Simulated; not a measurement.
Program: an electronic-structure code.

Input file:

```yaml
crystal:
  periodic: [false, false, false]
  atoms:
    - { symbol: Cl, position_ang: [-1.922861, 0.808214, 0.486793] }
    - { symbol: C, position_ang: [-0.252024, 0.616057, -0.20436] }
    - { symbol: Cl, position_ang: [-0.322817, 0.668312, -2.009486] }
    - { symbol: Cl, position_ang: [0.821087, 1.936862, 0.403518] }
    - { symbol: C, position_ang: [0.272616, -0.754004, 0.267165] }
    - { symbol: F, position_ang: [1.543888, -0.982796, -0.213523] }
    - { symbol: H, position_ang: [-0.420834, -1.535978, -0.107533] }
    - { symbol: H, position_ang: [0.280843, -0.756666, 1.377428] }
basis:
  gaussian: { orbitals: def2-SVP }
hamiltonian:
  xc: blyp
  dispersion: d4
neb:
  order_check: false
  images: 5
  f_tol: 0.5
  max_iterations: 8
  final_atoms:
    - { symbol: Cl, position_ang: [-1.8212008, 0.10124267, 2.03270392] }
    - { symbol: C, position_ang: [0.37648767, 0.41131198, -0.82622581] }
    - { symbol: Cl, position_ang: [-0.38601822, 0.91539343, -2.30715003] }
    - { symbol: Cl, position_ang: [0.98938192, 1.66970206, 0.23068831] }
    - { symbol: C, position_ang: [0.46641738, -0.89014141, -0.4805561] }
    - { symbol: F, position_ang: [1.03868421, -1.27860773, 0.66878396] }
    - { symbol: H, position_ang: [0.06736858, -1.70461901, -1.10166072] }
    - { symbol: H, position_ang: [-0.73122275, 0.77571901, 1.78341847] }
  initial_path:
    images:
      - { positions_ang: [[-1.922861, 0.808214, 0.486793], [-0.252024, 0.616057, -0.20436], [-0.322817, 0.668312, -2.009486], [0.821087, 1.936862, 0.403518], [0.272616, -0.754004, 0.267165], [1.543888, -0.982796, -0.213523], [-0.420834, -1.535978, -0.107533], [0.280843, -0.756666, 1.377428]] }
      - { positions_ang: [[-1.80991574, 0.79643099, 0.67619768], [-0.19224469, 0.61169848, -0.24997894], [-0.48983032, 0.68088817, -1.96896841], [0.89600498, 1.91418003, 0.25485197], [0.28767759, -0.768072, 0.22048897], [1.55904018, -0.94330969, 0.05574684], [-0.22369067, -1.54617524, -0.28046188], [-0.02714333, -0.74563974, 1.29212576]] }
      - { positions_ang: [[-1.69697048, 0.78464798, 0.86560237], [-0.13246539, 0.60733995, -0.29559787], [-0.65684364, 0.69346434, -1.92845082], [0.97092296, 1.89149807, 0.10618594], [0.30273919, -0.78214001, 0.17381293], [1.57419236, -0.90382338, 0.32501668], [-0.02654734, -1.55637248, -0.45339075], [-0.33512966, -0.73461348, 1.20682353]] }
      - { positions_ang: [[-1.58402522, 0.77286497, 1.05500705], [-0.07268608, 0.60298143, -0.34121681], [-0.82385697, 0.70604052, -1.88793324], [1.04584094, 1.8688161, -0.04248009], [0.31780078, -0.79620801, 0.1271369], [1.58934454, -0.86433707, 0.59428652], [0.17059599, -1.56656972, -0.62631963], [-0.64311599, -0.72358722, 1.12152129]] }
      - { positions_ang: [[-1.66308375, 0.54899087, 1.38090601], [0.0770385, 0.53909161, -0.50288647], [-0.67791072, 0.77582482, -2.02767217], [1.02702127, 1.80244475, 0.04857604], [0.36733965, -0.82751914, -0.07542744], [1.4057911, -1.00242729, 0.619119], [0.13618686, -1.61258615, -0.78476666], [-0.67248491, -0.22381848, 1.34215369]] }
      - { positions_ang: [[-1.74214228, 0.32511677, 1.70680496], [0.22676309, 0.47520179, -0.66455614], [-0.53196447, 0.84560913, -2.1674111], [1.00820159, 1.73607341, 0.13963218], [0.41687851, -0.85883028, -0.27799177], [1.22223766, -1.14051751, 0.64395148], [0.10177772, -1.65860258, -0.94321369], [-0.70185383, 0.27595027, 1.56278608]] }
      - { positions_ang: [[-1.8212008, 0.10124267, 2.03270392], [0.37648767, 0.41131198, -0.82622581], [-0.38601822, 0.91539343, -2.30715003], [0.98938192, 1.66970206, 0.23068831], [0.46641738, -0.89014141, -0.4805561], [1.03868421, -1.27860773, 0.66878396], [0.06736858, -1.70461901, -1.10166072], [-0.73122275, 0.77571901, 1.78341847]] }
  spring: -5.0
```

Launched with:

```bash
$ dft run input.yaml --threads 2 --pin off --max-ram 3072MiB --backend cpu --events-out ev --progress --plain --runs-dir out
```

Q: Does this input run?

A: The input was rejected before any iteration.

```
Error: invalid value for `neb.spring`: must be finite and > 0; got -5 eV/Å²
```

Cost: the BLYP-D4/def2-SVP path search behind this (8 atoms in its input) lasted 0.02 s of wall time on 2 threads of Arm Neoverse V2. The host was shared, and the program was a development build.
